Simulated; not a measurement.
Consider the substitution at a C–N bond: `CCNCO` + `N=CF` → `OC/N=C\F` + `CCN`.

Program: an electronic-structure code. Geometries: PBE0-D4/def2-TZVP. ΔE: electronic, gas phase. CBS: MP2 limit from def2 TZ/QZ plus the TZ coupled-cluster correction, frozen cores. This one scheme is used for every species. DFT in def2-TZVPP. Each species was taken in one conformer, which may not be the lowest.

Q: Is it downhill or uphill in electronic energy at CCSD(T)/CBS, and by how much? (Estimate.)

A: Computed: Nearly level: ΔE = +0.2 kcal/mol.

Q: What do these levels give: r2SCAN0-D4, r2SCANh, MP2/def2-SVP, HF/def2-QZVPP, MP2/def2-QZVPP, HF/CBS(def2)? (Estimate.)

A: The calculation gave: r2SCAN0-D4 0.0, r2SCANh -0.4, MP2/def2-SVP 0.4, HF/def2-QZVPP -0.2, MP2/def2-QZVPP 0.2, HF/CBS(def2) -0.2 kcal/mol.

Largest T1 diagnostic among the species: 0.013.

From BLYP to BHLYP (50 % exact exchange), in def2-TZVPP and without D4, ΔE moves by +1.0 kcal/mol. Leaving LDA and LC-ωPBE aside and taking each functional with its dispersion term where it has one, the values, not all of them listed here, spread over 0.9 kcal/mol, from BLYP-D4 to ωB97M-V. LDA lies +1.1 kcal/mol from PBE without D4.

Wall times of runs on species here (5 to 14 atoms): BLYP-D4/def2-TZVPP single point (4 runs), 0.65 to 2.6 s each on 2 to 4 threads; CCSD(T)/def2-QZVPP single point, 5.7 min on 2 threads. They ran on Arm Neoverse V1 or Arm Neoverse V2 (where recorded). Some hosts were shared, so the times are rough. The program was a development build.
